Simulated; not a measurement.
Job for the program: R-CCSD(T)/aug-cc-pVTZ on F2H2 (a complex), monomers drawn apart or pushed together.

Input:
```yaml
crystal:
  periodic: [false, false, false]
  atoms:
    - {symbol: F, position_ang: [-0.00194010, -0.04565024, 0.24123662]}
    - {symbol: H, position_ang: [-0.53058077, -0.70195368, -0.14684528]}
    - {symbol: F, position_ang: [-0.15283945, -0.36094559, 3.20683509]}
    - {symbol: H, position_ang: [-0.00767798, -0.13914262, 2.31348198]}
basis:
  gaussian:
    orbitals: aug-cc-pVTZ
magnetization: {spin_polarized: false}
correlation: {method: ccsd_t, electrons: outside_noble_gas}
scf: {lower_state_search: off}
```

It printed:

```
WARN dft: RAYON_NUM_THREADS=2 ignored (pool sized by the plan → 2); use --threads N
Functional definition: HF
these checks for a lower state are left out or cut short: stability, starts, cluster_reference, orbital_swaps, neighbouring_geometries, increment
integrals: 0.27 GiB planned
828 factors; integrals over basis functions are off by at most 1.2e-3 eV
mean field: 0.24 GiB planned
mean field evaluation 1: about -5443.9677 eV, gradient 3.4e1 eV
mean field evaluation 2: about -5443.9677 eV, gradient 3.4e1 eV
mean field evaluation 4: about -5445.7155 eV, gradient 1.6e0 eV
mean field evaluation 8: about -5445.7249 eV, gradient 9.8e-5 eV
mean field -5445.72490405 eV, -200.1266989789 hartree, gradient 4.3e-7 eV, S^2 0.000000; 0 other end points of the search recorded, 0 dependent functions left out
2 core orbitals not correlated
reference -5445.72490405 eV, -200.1266989789 hartree; 8, 8 occupied and 128, 128 virtual orbitals, 828 factors
second order -15.28750020 eV of doubles, -0.00000000 eV of singles
coupled cluster: 0.66 GiB planned
cycle   1  -15.04314615 eV  change    2.4e-1 eV  update   6.7e-2
cycle   2  -15.29517698 eV  change   -2.5e-1 eV  update   1.8e-2
cycle   3  -15.35655841 eV  change   -6.1e-2 eV  update   8.0e-3
cycle   4  -15.34616742 eV  change    1.0e-2 eV  update   1.3e-3
cycle   5  -15.34551839 eV  change    6.5e-4 eV  update   4.5e-4
cycle   6  -15.34575793 eV  change   -2.4e-4 eV  update   1.1e-4
cycle   7  -15.34570738 eV  change    5.1e-5 eV  update   3.9e-5
cycle   8  -15.34568453 eV  change    2.3e-5 eV  update   1.1e-5
cycle   9  -15.34568207 eV  change    2.5e-6 eV  update   4.5e-6
perturbative correction -0.41791055 eV, -0.0153579293 hartree
Total energy: -5461.48849666 eV, -200.7060003225 hartree
Checks for a lower state left out: stability, starts, cluster_reference, orbital_swaps, neighbouring_geometries, increment
```

The run converged.

Cost: around 7 core-seconds (rough).
